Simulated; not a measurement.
Reactions of CH₄OSi, SMILES `CO[SiH]`.

Calculated with an electronic-structure code (gas phase, PBE0-D4/def2-TZVP geometries, no zero-point term in ΔE). CBS: MP2 limit from def2 TZ/QZ plus the TZ coupled-cluster correction, frozen cores. This one scheme is used for every species, atoms too. DFT in def2-TZVPP. No spin–orbit coupling; open shells (•) take unrestricted orbitals. Spin–orbit coupling would lower the free atoms: a little for C, O, Si. One conformer a species, not always the lowest.

```csv
reaction,HF/CBS(def2) (kJ/mol),ωB97X-V (kJ/mol),PBE0-D4 (kJ/mol),CCSD(T)/CBS(def2) (kJ/mol)
`CO[SiH]` + HCl → `[SiH]Cl` + CH₃OH,9,14,7,12
`CO[SiH]` + NH₃ → `N[SiH]` + CH₃OH,22,21,17,22
`CO[SiH]` → C• + 4 H• + O• + Si•,1765,2464,2439,2462
`CO[SiH]` + `CCO` → `C[SiH]` + `COCO`,145,141,138,145
`CO[SiH]` + H₂O → `O[SiH]` + CH₃OH,3,7,9,10
```

Largest T1 diagnostic: 0.016, for `O[SiH]`.

Wall-clock times of runs on species here: PBE0-D4/def2-TZVP vibrational analysis (10 runs), 0.8 to 63 s each. They ran on 2 to 4 threads of AMD EPYC 7R13 or Arm Neoverse V2 (where recorded). Some shared hosts; development build.
